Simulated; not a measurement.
A nudged elastic band was laid between two geometries of AlBFH$_{3}$ (6 atoms, charge 0, multiplicity 1).

Method: RKS PBE-D4/def2-SVP.

* movable images: 7
* climbing image: yes
* spring: 5.0 eV/Å²
* optimiser: quadratic models (default)
* start path: IDPP
* force threshold: 0.03 eV/Å
* iteration limit: 60
* end points: relaxed

Initial state:

```xyz
6
Properties=species:S:1:pos:R:3
B -0.817 0.424 -0.668
Al 0.714 -0.314 0.607
F 1.181 -1.928 0.435
H -1.999 0.386 -0.369
H -0.582 0.939 -1.749
H 1.503 0.493 1.744
```

Final state:

```xyz
6
Properties=species:S:1:pos:R:3
B -0.817 0.424 -0.668
Al 0.715 -0.313 0.606
F 1.182 -1.927 0.435
H -0.588 0.937 -1.751
H -1.998 0.384 -0.364
H 1.506 0.495 1.741
```

Question: What changes between the two ends?

Answer: No bond is made or broken. The dihedral H4–B1–Al2–F3 goes from 91 to -90°. The two ends are copies of one structure, up to a mirror image or an exchange of like atoms.

Question: What energy profile does the band end with?

Answer: It converged. The highest image is number 4 of 0 to 8, 9.4 kJ/mol above the ends, which have the same energy within 2 meV. A vibrational analysis at the climbing image gives one clearly imaginary mode, 166i cm⁻¹: a first-order saddle point.

```csv
image,path coordinate (Å),energy (kJ/mol),dihedral H4–B1–Al2–F3 (°)
0,0.00,0.0,91
1,0.46,1.4,68
2,0.92,4.8,46
3,1.37,8.0,23
4,1.83,9.4,0
5,2.29,8.1,-23
6,2.75,4.8,-46
7,3.20,1.4,-68
8,3.66,0.0,-90
```

Question: What is the geometry of the highest image?

Answer: 
```xyz
6
Properties=species:S:1:pos:R:3
B -0.879 0.433 -0.622
Al 0.780 -0.311 0.532
F 0.778 -1.937 0.986
H -1.810 -0.277 -0.954
H -0.936 1.596 -0.980
H 2.066 0.495 1.038
```

Question: What are the harmonic wavenumbers there?

Answer: 166i, 176, 409, 505, 562, 682, 803, 826, 1099, 1878, 2506, 2603 cm⁻¹.

Run time: 62 s on 1 thread of Arm Neoverse V1, with other jobs on the host, peak memory 0.1 GiB.
